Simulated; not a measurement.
Input file for the program: R-B97M-V/def2-TZVPPD on NH3 (SMILES N) with ghost functions. Files ending in .json are basis or fitting sets from the Basis Set Exchange.

Input:
```yaml
crystal:
  periodic: [false, false, false]
  atoms:
    - {symbol: N, position_ang: [0.29598717, 0.12897206, 0.48378762]}
    - {symbol: H, position_ang: [0.13375224, 0.82385738, 1.20355977]}
    - {symbol: H, position_ang: [0.96485550, 0.52019505, -0.16961120]}
    - {symbol: H, position_ang: [-0.57747096, 0.00290596, -0.01482641]}
basis:
  gaussian:
    orbitals: def2-TZVPPD.json
    ghost_atoms:
      - {symbol: C, position_ang: [1.26108283, 0.07132985, 4.10193564]}
      - {symbol: C, position_ang: [-0.22175371, 0.43336108, 4.13342418]}
      - {symbol: C, position_ang: [-1.12185476, -0.74728944, 3.77771912]}
      - {symbol: H, position_ang: [1.88980626, 0.92945729, 4.34880245]}
      - {symbol: H, position_ang: [1.48209944, -0.72040597, 4.82218084]}
      - {symbol: H, position_ang: [1.54992655, -0.29102488, 3.11315278]}
      - {symbol: H, position_ang: [-0.41188846, 1.25978363, 3.43964446]}
      - {symbol: H, position_ang: [-0.48706387, 0.81319836, 5.12472538]}
      - {symbol: H, position_ang: [-2.17735944, -0.46744592, 3.79387818]}
      - {symbol: H, position_ang: [-0.88369916, -1.12828698, 2.78247626]}
      - {symbol: H, position_ang: [-0.98470653, -1.56706204, 4.48737757]}
hamiltonian:
  xc: {name: B97M-V}
scf: {lower_state_search: off}
```

Program output:

```
WARN dft: RAYON_NUM_THREADS=2 ignored (pool sized by the plan → 2); use --threads N
Functional definition: B97M-V
these checks for a lower state are left out or cut short: stability, starts, cluster_reference, orbital_swaps, neighbouring_geometries, increment
integrals: 0.26 GiB planned
1240 factors; their error is unknown
mean field: 2.25 GiB planned
mean field evaluation 1: about -1533.2064 eV, gradient 5.7e1 eV
mean field evaluation 2: about -1519.5153 eV, gradient 8.9e1 eV
mean field evaluation 4: about -1539.4374 eV, gradient 9.3e-1 eV
mean field evaluation 8: about -1539.4360 eV, gradient 2.8e-1 eV
mean field evaluation 16: about -1539.4360 eV, gradient 7.7e-6 eV
mean field -1539.43604931 eV, -56.5732313450 hartree, gradient 7.7e-6 eV, S^2 0.000000; 0 other end points of the search recorded, 0 dependent functions left out
reference -1539.43609959 eV, -56.5732331926 hartree; 5, 5 occupied and 330, 330 virtual orbitals, 1240 factors
Total energy: -1539.43609959 eV, -56.5732331926 hartree
Checks for a lower state left out: stability, starts, cluster_reference, orbital_swaps, neighbouring_geometries, increment
```

The calculation finished and met its thresholds.

Cost: around 10 core-seconds (rough).
